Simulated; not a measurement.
The same path of C2H4N (7 atoms, charge -1, multiplicity 1) was run twice with different band settings. Lost on the way: C1–H6. Made: C2–H6.

These are results of UKS B3LYP-D4/def2-SVP, not measurements.

Relaxed end points:

```xyz
7
Properties=species:S:1:pos:R:3
C -0.675 0.356 -0.329
C 0.111 -0.653 0.548
N 1.391 -0.419 0.418
H -1.381 0.940 0.298
H -0.020 1.073 -0.892
H -1.313 -0.186 -1.059
H 1.886 -1.112 1.018
```

```xyz
7
Properties=species:S:1:pos:R:3
C -0.564 0.843 -0.356
C 0.067 -0.307 0.108
N 1.357 -0.516 0.372
H -1.646 0.856 -0.524
H 0.006 1.759 -0.562
H -0.665 -1.148 0.266
H 1.445 -1.488 0.697
```

Common settings: movable images 5; climbing image yes; spring 5.0 eV/Å²; start path through a guess of the saddle point; force threshold 0.05 eV/Å; iteration limit 60; end points relaxed.

| run | optimiser | largest step |
| --- | --- | --- |
| 1 | quadratic models (default) | default |
| 2 | fire | 0.02 Å |

Question: What does each run give, and how far can it be trusted?

Answer: Run 1: converged after 7 iterations, highest image 1.712 eV above the first end. Neighbouring images differ by up to 1.2 eV, so the band resolves the path poorly. A vibrational analysis at the climbing image gives one clearly imaginary mode, 1620i cm⁻¹: a first-order saddle point.
Run 2: converged after 32 iterations, highest image 1.712 eV above the first end. Neighbouring images differ by up to 1.2 eV, so the band resolves the path poorly. Another band between the same ends (5 images) ends at a top of the same energy, where a vibrational analysis finds 1 clearly imaginary mode.
The orbitals stay closed-shell, which can raise the energy where a bond breaks towards radicals; this wasn't checked here. Limits of this set-up: an anion without diffuse functions, the dipole of an ion depends on the origin.

Wall times: B3LYP-D4/def2-SVP relaxation (2 runs, 7 atoms), 15 to 23 s each; B3LYP-D4/def2-SVP vibrational analysis, 59 s; B3LYP-D4/def2-SVP path search (2 runs, 7 atoms), 92 s to 5.9 min each. They ran on one thread of Arm Neoverse V1. Launch command: `dft run input.yaml --threads 1 --pin off --max-ram 2048MiB --backend cpu --events-out ev --progress --plain --runs-dir out`. This isn't a like-for-like benchmark. The hosts were shared, so the times are rough. The program was a development build.
